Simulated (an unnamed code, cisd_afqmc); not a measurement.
Species: C$_{2}$H$_{4}$Cl, charge 0, doublet. C2H4Cl (SMILES [CH](Cl)C, doublet).
B3LYP-D3(BJ)/def2-TZVP minimum from the unnamed code:
```
C
H 1 1.0912
H 1 1.0933 2 108.56
H 1 1.0987 2 107.78 3 -115.43
C 1 1.4786 2 109.97 4 -122.43
H 5 1.0789 1 123.97 2 25.15
Cl 5 1.7172 6 114.58 1 -163.45
```
Charge 0, spin multiplicity 2.

Atomisation energy term by term, kcal/mol (programs: unnamed code, cisd_afqmc). Open shells are spin-unrestricted; no spin-orbit coupling. Cores are frozen in correlated methods. Rows without X2C or -DK are non-relativistic. AFQMC is phaseless with a CISD trial state; ± is one standard error, without the phaseless bias. Outlying blocks are dropped, and bars are widened where a walk drifts. Over all cases where full CI ran beside it in this data, AFQMC minus full CI had a median of +0.1 mEh and passed +0.4 mEh in a tenth of the cases. CBS(X,Y): correlation extrapolated as X^-3, Hartree-Fock from the larger set. A bracket is a step between two methods taken in the basis named. 'core' is core correlation in cc-pwCVTZ (1s frozen past Ne), 'X2C' scalar relativity in cc-pVTZ-DK, both at CCSD(T). Where a partner has so few electrons that a lower coupled-cluster level is exact, that level stands in.

```tsv
term	basis	kcal/mol
Hartree-Fock	cc-pV(Q+d)Z	441.98
CCSD correlation	CBS(cc-pV(T+d)Z,cc-pV(Q+d)Z)	135.42
(T)	CBS(cc-pV(T+d)Z,cc-pV(Q+d)Z)	8.70
CCSDT(Q) - CCSD(T)	cc-pV(D+d)Z	0.41
core correlation	cc-pwCVTZ	2.38
scalar relativity	X2C, cc-pVTZ-DK	-0.59
minus zero-point energy	B3LYP-D3(BJ)/def2-TZVP, harmonic	-32.40
sum: D0		555.9
```

The step beyond CCSD(T) by other levels: AFQMC/CISD in cc-pV(D+d)Z 0.66 ± 0.27 kcal/mol.
